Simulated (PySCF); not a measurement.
Computed at PBE0-D3(BJ)/ma-def2-TZVP // PBE0-D3(BJ)/ma-def2-SVP with PySCF (density fitting, grid level 2). The prefix ma- adds one diffuse s and one diffuse p function on all atoms but H. Enthalpies at 298.15 K use unscaled PBE0-D3(BJ)/ma-def2-SVP harmonic frequencies.

Task: Rank by gas-phase deprotonation enthalpies (298 K, kJ/mol) at the best site tried, lowest first.
A. `CN` (CH5N)
B. ammonia, `N` (NH3)
C. pyrazole, `c1cn[nH]c1` (C3H4N2)
D. water, `O` (H2O)
E. acetylene, `C#C` (C2H2)
F. `F` (HF)

Result: C (1493), F (1549), E (1582), D (1638), A (1688), B (1699).

Sites or products: pyrazole: `c1cn[n-]c1`; water: [OH]-; acetylene: `[C-]#C`; hydrogen fluoride: [F]-; ammonia: [NH2]-; methylamine: `C[NH-]`.

Others at the same level:
```csv
molecule,"gas-phase deprotonation enthalpies (298 K, kJ/mol) at the best site tried"
"ketene, C=C=O (C2H2O)",1538
"phosphethene, C=P (CH3P)",1553
```

Cost: 8 timed runs behind this (inputs of 2 to 9 atoms) needed 2.4 s to 18 min of wall time each (median 22 s), on one thread of various AMD EPYC, Arm Neoverse and Intel Xeon processors. The hosts were shared with other jobs.
